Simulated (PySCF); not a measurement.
All of these have the formula C5H5N. Computed, not measured: TDDFT CAM-B3LYP/def2-SVPD, vertical, gas phase, core orbitals frozen in the response (PySCF 2.14.0, density-fitted response routines). Geometries: PBE0-D3(BJ)/def2-SVP; one conformer of each isolated species. Triplets are in the Tamm–Dancoff approximation. 'Strongest' means the level of largest summed f among the lowest 10 singlets; it needn't be the same kind of state in each.

Problem. Rank by computed lowest triplet energy, lowest first.
A. `N#C[C@]12C[C@H]1C2`
B. `C#CC#CCN`
C. `[H]/N=C/C=C\C#C`
D. `[H]/N=C\C(=C)C#C`
E. `N#C[C@H]1[C@H]2C[C@@H]12`

Solution. C (2.84 eV), D (3.14 eV), B (3.79 eV), A (5.39 eV), E (6.15 eV).

```json
{"SMILES": "[H]/N=C/C=C\\C#C", "T1 (eV)": "2.84", "S1 (eV)": "4.45", "f (strongest)": "0.44", "gap (eV)": "7.51", "f (S1)": "0.001", "first f ≥ 0.01 (nm)": "249", "S1 mainly": "H-1→L (92%)"}
{"SMILES": "[H]/N=C\\C(=C)C#C", "T1 (eV)": "3.14", "S1 (eV)": "4.77", "f (strongest)": "0.27", "gap (eV)": "8.03", "f (S1)": "0.003", "first f ≥ 0.01 (nm)": "226", "S1 mainly": "H-1→L (83%)"}
{"SMILES": "C#CC#CCN", "T1 (eV)": "3.79", "S1 (eV)": "4.59", "f (strongest)": "0.09", "gap (eV)": "8.65", "f (S1)": "0.000", "first f ≥ 0.01 (nm)": "182", "S1 mainly": "H→L (77%)"}
{"SMILES": "N#C[C@]12C[C@H]1C2", "T1 (eV)": "5.39", "S1 (eV)": "6.49", "f (strongest)": "0.28", "gap (eV)": "10.20", "f (S1)": "0.001", "first f ≥ 0.01 (nm)": "180", "S1 mainly": "H→L+2 (72%)"}
{"SMILES": "N#C[C@H]1[C@H]2C[C@@H]12", "T1 (eV)": "6.15", "S1 (eV)": "7.35", "f (strongest)": "0.05", "gap (eV)": "10.76", "f (S1)": "0.000", "first f ≥ 0.01 (nm)": "159", "S1 mainly": "H-1→L+5 (35%)"}
```

H and L stand for HOMO and LUMO.

Timing: 5 timed runs behind this (TDDFT CAM-B3LYP/def2-SVPD; inputs of 11 atoms) took 34 s to 3 min of wall time each (median 77 s), on one thread (processor not recorded).
